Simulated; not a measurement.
# Isomers

Structures of C2H3OS (charge -1), singlet, relaxed at PBE0-D4/def2-TZVPD (vibrations not checked; lower isomers may exist, and structures with a doubtful reference or unclear bonds are left out). Computed with an electronic-structure code (basis: def2-TZVPPD); correlated methods freeze the cores. B3LYP uses VWN-RPA correlation.

Problem. Rank them by CCSD(T) energy, lowest first, and give each one's height above the lowest. Links in brackets join atoms within 1.22 times the sum of their covalent radii (1.1 for two metals). (An estimate is asked for; the value comes from the calculation.)
A.
C₂H₃OS ([CH][C]([OH])[SH]), total charge -1
```
7
angstrom
C -0.6559 0.3760 0.7675
C 0.3949 0.0663 0.0357
O 1.7085 0.0417 0.5284
S 0.4615 -0.2832 -1.7403
H -1.5971 0.2997 0.2110
H 1.5432 0.2629 1.4570
H 1.4101 -1.2432 -1.7462
```
B.
C₂H₃OS ([CH2][C]([OH])[S]), total charge -1
```
7
angstrom
C -0.0659 0.6268 0.2933
C 0.3657 -0.6451 0.1723
O 1.7262 -0.8585 0.3132
S -0.5483 -2.0790 -0.1399
H -1.1163 0.8567 0.1935
H 0.6387 1.4280 0.4919
H 1.8009 -1.8144 0.1910
```
C.
C₂H₃OS ([CH3][C][O][S]), total charge -1
```
7
angstrom
C 0.1751 0.6442 0.0142
C 0.0964 -0.8682 0.1206
O 1.1662 -1.2577 0.6877
S 1.5058 -2.9537 1.0190
H 1.0954 1.0861 0.4270
H -0.7012 1.0666 0.5200
H 0.0717 0.9165 -1.0428
```
D.
C₂H₃OS ([CH3][C]([O])[S]), total charge -1
```
7
angstrom
C 0.1719 0.6652 0.0060
C -0.0726 -0.8441 0.0731
O 0.7674 -1.5324 0.6468
S -1.5255 -1.3914 -0.6789
H 1.1197 0.9136 0.4934
H -0.6491 1.1950 0.4951
H 0.1881 0.9941 -1.0355
```

Solution. By the calculation: D (0.0 kJ/mol), B (73.9 kJ/mol), A (300.2 kJ/mol), C (351.0 kJ/mol). Heights count from the lowest.

Problem. Do PBE-D4, r2SCAN-D4, PBE0-D4, B3LYP-D4, wB97M-V, HF, MP2 give the same order? (Judge from chemistry; the calculation decides.)

Solution. Computed: All do.

T1 diagnostic: at most 0.022. The restricted Hartree–Fock reference is unstable towards an unrestricted one at one or more of these structures.

For scale, one of the runs: CCSD(T)/def2-TZVPPD, 216 basis functions, launched by `dft run in.yaml --threads 2 --pin off --events-out ev --progress --plain --max-ram 4352MiB`. Time: 120 s of wall clock on 2 CPU threads of an Arm Neoverse V2; the host was shared. Peak host memory: 3.2 GiB.
